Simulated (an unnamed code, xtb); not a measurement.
Bond length: PBE against CCSD(T) for 6 species with N–H bonds (Å; each level at its own relaxed geometries; xtb for GFN2-xTB; the unnamed code for the rest; where no basis is named, def2-TZVP; correlated levels with the program's default frozen cores; DFT functionals carry a dispersion term only where D3 is named).

```
species                    quantity    PBE  GFN2-xTB    MP2  CCSD(T)  PBE − CCSD(T)
--------------------  -------------  -----  --------  -----  -------  -------------
ammonia, singlet      mean N–H bond  1.022     1.013  1.013    1.016         +0.007
methylamine, singlet  mean N–H bond  1.022     1.015  1.013    1.016         +0.006
[BH3N]+, singlet      mean N–H bond  1.029     1.026  1.021    1.022         +0.007
ammonium, singlet     mean N–H bond  1.032     1.030  1.024    1.026         +0.006
[CH2N]+, singlet      mean N–H bond  1.023     1.016  1.017    1.017         +0.006
iminoborane, singlet  mean N–H bond  0.999     0.990  0.994    0.994         +0.005
```

Over these rows PBE lies above CCSD(T) in 6 and below it in 0. Mean signed difference +0.006 Å (median +0.006), mean absolute 0.006 Å. Range: +0.005 (iminoborane, singlet) to +0.007 (ammonia, singlet); nearest: iminoborane, singlet. Mean absolute difference of the other levels: GFN2-xTB 0.003, MP2 0.001. Closest to frozen-core CCSD(T)/def2-TZVP on these rows: MP2 (levels within 20 % of the best count alike); MP2 shares the basis and frozen core of the reference.

CCSD(T) is a level with limits of its own, so these are differences from it and not errors. How the rows were picked: each rests on the lowest structure that CCSD(T) found for a species, here main-group singlets alone whose bonds of this kind lie within 0.06 Å of each other, and only if it has the bonds drawn (isomer and cluster sets apart). 6 such values of this class stand on points that pass the checks (modes over 15 cm⁻¹, clear bonding, no singlet with degenerate open orbitals and, where defined, T1 under 0.022 for singlets or 0.03 for open shells and <S²> within 0.1 of the pure value); d metals and atoms beyond krypton are not taken. For 6 of them PBE reaches like points (same bonds, angles within 12°, torsions within 30°, angle sums at three-coordinate atoms within 8°) that pass too. All of them are shown. Differences are taken before rounding.
